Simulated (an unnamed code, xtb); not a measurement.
Isomers of C3H4F− in order of energy

6 gas-phase structures of C3H4F−, found in a search over its isomers (lower ones may exist). Each was relaxed with GFN2-xTB; where two conformers were screened, the lower at r2SCAN-D4/def2-SVPD//GFN2-xTB is listed:

A. `F[C@@H]1[CH-]C1`, a singlet
B. `[CH2-]/C=C/F`, a singlet
C. a singlet given by its coordinates
D. `[H]/[C-]=C\CF`, a singlet
E. `[CH2-]/C=C\F`, a singlet
F. `C=C([CH2-])F`, a singlet

C (Å):

| atom | x (Å) | y (Å) | z (Å) |
| --- | --- | --- | --- |
| C | 0.3374 | 0.6754 | 1.7609 |
| C | 1.5654 | 1.3891 | 1.2257 |
| C | 2.8276 | 0.9779 | 1.0540 |
| F | 2.9634 | -0.4561 | 1.4957 |
| H | -0.0731 | 1.1790 | 2.6494 |
| H | 0.5971 | -0.3458 | 2.0409 |
| H | -0.4681 | 0.6301 | 1.0122 |
| H | 1.3735 | 2.4278 | 0.9291 |

Close contacts (Å): C1–C2 1.52, C2–C3 1.34, C3–F4 1.51, C1–H5 1.10, C1–H6 1.09, C1–H7 1.10, C2–H8 1.10.

Problem. Make a reasoned guess at their ranking by r2SCAN-D4/def2-SVPD//GFN2-xTB single-point energy.

Solution. Calculated order at r2SCAN-D4/def2-SVPD//GFN2-xTB: F (0.0), E (9.6), B (12.3), C (15.2), D (24.6), A (26.1) kcal/mol.

Energies above the lowest of each column, in kcal/mol; the last columns are at r2SCAN-D4/def2-SVPD geometries and were run for some of them only (a dash: not run or not comparable):

```json
{"structure": "F", "GFN2-xTB": "0.0", "HF/STO-3G": "0.0", "r2SCAN-D4/def2-SVPD//GFN2-xTB": "0.0", "r2SCAN-D4/def2-SVPD": "0.0", "CCSD(T)/def2-SVPD + ΔMP2/def2-TZVPPD": "0.0"}
{"structure": "E", "GFN2-xTB": "4.7", "HF/STO-3G": "9.4", "r2SCAN-D4/def2-SVPD//GFN2-xTB": "9.6", "r2SCAN-D4/def2-SVPD": "9.4", "CCSD(T)/def2-SVPD + ΔMP2/def2-TZVPPD": "9.3"}
{"structure": "B", "GFN2-xTB": "3.0", "HF/STO-3G": "9.5", "r2SCAN-D4/def2-SVPD//GFN2-xTB": "12.3", "r2SCAN-D4/def2-SVPD": "12.2", "CCSD(T)/def2-SVPD + ΔMP2/def2-TZVPPD": "12.4"}
{"structure": "C", "GFN2-xTB": "15.2", "HF/STO-3G": "4.7", "r2SCAN-D4/def2-SVPD//GFN2-xTB": "15.2", "r2SCAN-D4/def2-SVPD": "15.4", "CCSD(T)/def2-SVPD + ΔMP2/def2-TZVPPD": "–"}
{"structure": "D", "GFN2-xTB": "30.3", "HF/STO-3G": "19.9", "r2SCAN-D4/def2-SVPD//GFN2-xTB": "24.6", "r2SCAN-D4/def2-SVPD": "–", "CCSD(T)/def2-SVPD + ΔMP2/def2-TZVPPD": "–"}
{"structure": "A", "GFN2-xTB": "19.9", "HF/STO-3G": "15.2", "r2SCAN-D4/def2-SVPD//GFN2-xTB": "26.1", "r2SCAN-D4/def2-SVPD": "–", "CCSD(T)/def2-SVPD + ΔMP2/def2-TZVPPD": "–"}
```

Every level run on F puts it lowest or level with the lowest. Some further structures that were screened fall inside this span and aren't listed. Flexible structures stand in one conformer each, not always the lowest. Frequencies (r2SCAN-D4/def2-SVPD) were run for B, E, F alone. ΔMP2 is the change of the MP2 energy from the smaller to the larger basis.

Over these structures GFN2-xTB departs from r2SCAN-D4/def2-SVPD//GFN2-xTB by 4.4 kcal/mol on average once a common shift is removed. The r2SCAN-D4/def2-SVPD//GFN2-xTB energy: about 2.9 s on a shared host (unnamed code, xtb 6.7.1).

Hardware for the timed runs behind this: 2 threads of Arm Neoverse N1. The machines were shared, and the unnamed code was a development build.
